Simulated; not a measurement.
C5H12O can be A, `CC(C)(C)CO`, or B, `CCCC(C)O`.

Gas-phase electronic energies from the program, PBE0-D4/def2-TZVP geometries. CCSD(T)/CBS is the MP2 limit (def2-TZVPP, def2-QZVPP) plus CCSD(T) − MP2 in def2-TZVPP, frozen cores. Functionals use def2-TZVPP. B3LYP here is the variant with VWN-RPA as its local correlation; programs differ in this. Each species was taken in one conformer, which may not be the lowest.

Which is lower in electronic energy at CCSD(T)/CBS, and by how much? (An estimate is asked.)

Computed: A, by 0.3 kcal/mol. So small a gap doesn't settle the order.

Give E(B) − E(A) in kcal/mol with ωB97M-V, CCSD(T)/def2-SVP, HF/def2-TZVPP, PBE0-D4, B3LYP, r2SCAN-D4, BLYP-D4. (Best estimate.)

The calculation gave: ωB97M-V 0.3, CCSD(T)/def2-SVP 1.3, HF/def2-TZVPP -2.5, PBE0-D4 -0.3, B3LYP -2.0, r2SCAN-D4 0.1, BLYP-D4 -0.2. The order is the other way round with HF/def2-TZVPP, PBE0-D4, B3LYP, BLYP-D4.

Largest T1 diagnostic: 0.009.

Leaving LDA and LC-ωPBE aside and taking each functional with its dispersion term where it has one, the values, not all of them listed here, spread over 1.3 kcal/mol, from B2PLYP to revPBE-D4. LDA lies +2.0 kcal/mol from PBE without D4. At CCSD(T), def2-SVP lies +1.0 kcal/mol from the extrapolated value and def2-TZVPP +0.5 kcal/mol.

Wall-clock times of runs on species here (18 atoms): revPBE-D4/def2-TZVPP single point (2 runs), 1.9 to 3.2 s each; LC-wPBE/def2-TZVPP single point (2 runs), 2.9 to 3.5 s each; MP2/def2-QZVPP single point (2 runs), 4.8 to 4.9 s each; PBE0-D4/def2-TZVP relaxation (2 runs), 11 to 19 s each. They ran on one NVIDIA H100 GPU, with 2 threads of AMD EPYC 7R13. The hosts and some GPUs were shared, and the program was a development build.
